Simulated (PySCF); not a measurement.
Point-charge models of `C#CC#CC#N` against its computed dipole.

Coordinates (PBE0-D3(BJ)/def2-SVP, Å) and charges (e) from the PBE0/pcSseg-1 density (PySCF):

| atom | x | y | z | Mulliken | IAO | Hirshfeld | ESP-fitted |
| --- | --- | --- | --- | --- | --- | --- | --- |
| C1 | -2.534 | 0.375 | 0.148 | -0.2920 | -0.1383 | -0.0315 | -0.2961 |
| C2 | -1.331 | 0.190 | 0.134 | +0.2730 | -0.0295 | -0.0241 | -0.0010 |
| C3 | 0.017 | -0.018 | 0.120 | +0.1698 | +0.0345 | +0.0195 | +0.1900 |
| C4 | 1.226 | -0.202 | 0.106 | -0.0001 | -0.0443 | -0.0008 | -0.3116 |
| C5 | 2.580 | -0.406 | 0.090 | -0.0420 | +0.1430 | +0.0885 | +0.5354 |
| N6 | 3.730 | -0.582 | 0.074 | -0.2107 | -0.1884 | -0.1690 | -0.4282 |
| H7 | -3.596 | 0.541 | 0.159 | +0.1020 | +0.2230 | +0.1174 | +0.3114 |

**Question.** Form Σ q r in debye for every column and set it beside the full dipole.

**Answer.** The full density gives (-4.63, 0.71, 0.06) D, 4.68 D in size; dipole vectors point from the negative to the positive end.

```tsv
scheme	μx	μy	μz	size (D)	share of the full size (%)	angle to the full dipole (°)
Mulliken	-4.24	0.65	0.05	4.28	92	0
IAO	-3.84	0.59	0.05	3.89	83	0
Hirshfeld	-3.43	0.53	0.04	3.47	74	0
ESP-fitted	-4.63	0.71	0.06	4.68	100	0
```

**Question.** Which set comes closest?

**Answer.** Length of the difference vector: ESP-fitted 0.00 D, Mulliken 0.39 D, IAO 0.79 D, Hirshfeld 1.21 D. Closest: ESP-fitted. The schemes that divide the density aren't constrained to reproduce the dipole.

**Question.** What is left for the Hirshfeld atoms' own dipoles?

**Answer.** The shares of the density sum to the whole, so what Σ q r misses lies in dipoles about the nuclei. The atomic dipoles sum to (-4.63, 0.71, 0.06) − (-3.43, 0.53, 0.04) = (-1.20, 0.18, 0.02) D, 1.21 D in size.

**Question.** With the origin at the mean of the coordinates, (0.013, -0.015, 0.119) Å, which are the largest single terms, by size, of the Mulliken dipole along the direction of the full one?

**Answer.** N6 +3.81, C1 -3.61, H7 +1.79, C2 +1.78, C5 +0.52 D; all 7 atoms together +4.28 D. The single terms depend on the origin, their sum doesn't.

**Question.** Give the size of the full dipole in other units.

**Answer.** 4.68 D = 1.841 au = 0.974 e·Å = 15.61 × 10⁻³⁰ C·m.

Geometry: PBE0-D3(BJ)/def2-SVP; no solvent, vibrations or thermal averaging.

Time and hardware: the PBE0/pcSseg-1 NMR shielding run behind this (7 atoms in its input) needed 5.4 s of wall time on one thread of Intel Xeon Platinum 8375C, with a peak memory of 0.45 GiB. The host was shared, so the time is rough.
